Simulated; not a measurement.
**1T (CdI2-type) TaS2: interlayer binding energy by level of theory**

No measured value is used here. The crystal is the undistorted three-atom cell, without the charge-density wave that real 1T-TaS2 forms.

```
level (code)           value (meV/Å²)  cell (Å³/atom)
---------------------  --------------  --------------
LDA                     18.9           17.91
PBE                      1.1           22.42
PBEsol                     ?           18.88
PBE-D3(BJ)                 ?           18.51
PBE-D4                  25.0           19.01
rVV10                   29.3           19.93
```

### Question
What belongs in the gaps?

### Answer

- PBEsol, value (meV/Å²): 6.5
- PBE-D3(BJ), value (meV/Å²): 37.2

Density-functional levels without +SOC have no spin–orbit coupling. LDA, PBE, PBEsol: the cell comes from a level without a dispersion term, which matters for the spacing of layers, chains or molecules. Values are at the level's own relaxed cell. The program's density-functional and Hartree–Fock values are scalar-relativistic unless marked +SOC, with PAW data made under PBE.
